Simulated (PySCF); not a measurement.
Isomers of C5H8, one conformer each; single-point electronic energies without zero-point terms and without any empirical dispersion term.

Computed with PySCF at wB97X-D/pcSseg-2, non-relativistic, each on one gas-phase PBE0-D3(BJ)/def2-TZVP geometry that isn't relaxed in the solvent. The solvent is an IEF-PCM continuum (cavity from Bondi-type radii × 1.2). The model holds no explicit solvent molecules, cavitation or dispersion.

| isomer | relative energy, gas (kcal/mol) | dipole (D) |
| --- | --- | --- |
| `C=CCC=C` | 0.0 | 0.13 |
| `C=C=C(C)C` | 4.2 | 0.64 |
| `C#CCCC` | 9.7 | 0.91 |

Question: How do the relative energies look in chloroform (ε = 4.711)?

Answer: 
| isomer | relative energy, solvent (kcal/mol) | E(solvent) − E(gas) (kcal/mol) | dipole in solvent (D) |
| --- | --- | --- | --- |
| `C=CCC=C` | 0.0 | -1.7 | 0.19 |
| `C=C=C(C)C` | 4.4 | -1.5 | 0.87 |
| `C#CCCC` | 8.9 | -2.4 | 1.12 |

The order is unchanged. Conformers: `[CH2:1]=[CH:2][CH2:3][CH:4]=[CH2:5]` with C1–C2–C3–C4 118°, C2–C3–C4–C5 118°; `[CH:1]#[C:2][CH2:3][CH2:4][CH3:5]` with C2–C3–C4–C5 180°. `C#CCCC` gains most from the continuum, and it has the largest gas-phase dipole. The gains span 0.9 kcal/mol, the gas-phase energies 9.7 kcal/mol.

Time and hardware: 6 timed runs behind this (wB97X-D/pcSseg-2 NMR shielding; inputs of 13 atoms) took 36 to 83 s of wall time each (median 77 s), on 2 threads of Intel Xeon at 2.5 GHz or Intel Xeon at 2.7 GHz. The hosts were shared with other jobs, which can slow a run.
